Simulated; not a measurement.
C5H5⁻, relaxed as a singlet with RKS PBE-D4/def2-SVPD, starting from the GFN2-xTB geometry. Force threshold 0.02 eV/Å.

The restricted singlet is unstable towards broken spin symmetry in Hartree–Fock (as tested in another run); at PBE-D4/def2-SVPD this wasn't settled. The highest occupied level of the charge -1 singlet lies above zero (up to 2.06 eV). The electron is either unbound and held by the finite basis, or the level is raised by self-interaction error. Another isomer (singlet) lies 4.38 eV lower at PBE0-D4/def2-TZVPD; other spin states weren't run for this one.

Start:

Cartesian coordinates in Å:
```
C 0.1756 0.1707 -0.8423
C 0.4474 -0.3221 1.1462
C 1.2227 0.2677 0.2289
C -0.6979 -0.4954 0.1920
C -1.0774 0.9155 -0.3220
H 2.1765 0.7869 0.2761
H -1.8907 0.7521 -1.1139
H -1.2583 -1.4244 0.0707
H 0.5320 -0.4656 2.2202
H 0.3700 -0.1853 -1.8558
```

(1) Estimate the energy that the relaxation releases and the steps that it takes.

(2) Does the start keep its bonding and symmetry?

(3) Predict the relaxed structure.

## Answers

(1) 9.8 kJ/mol, in 5 steps; 16 s on 4 threads of Intel Xeon on a shared host. No frequencies were taken in this run, so the end may be a saddle point.

(2) By distances, no bond broke or formed. The bond that changes most is C2–C3, from 1.34 to 1.37 Å (atoms count from 1). Point group Cs at the start, Cs at the end, both within 0.05 Å.

(3) 
```xyz
10

C     0.173    0.182   -0.840
C     0.468   -0.363    1.158
C     1.260    0.239    0.222
C    -0.703   -0.485    0.197
C    -1.102    0.933   -0.331
H     2.198    0.822    0.306
H    -1.888    0.740   -1.120
H    -1.266   -1.418    0.009
H     0.546   -0.436    2.261
H     0.315   -0.214   -1.862
```
Bond lengths: 6 × C–C 1.37 to 1.57 Å; 5 × C–H 1.11 to 1.13 Å.
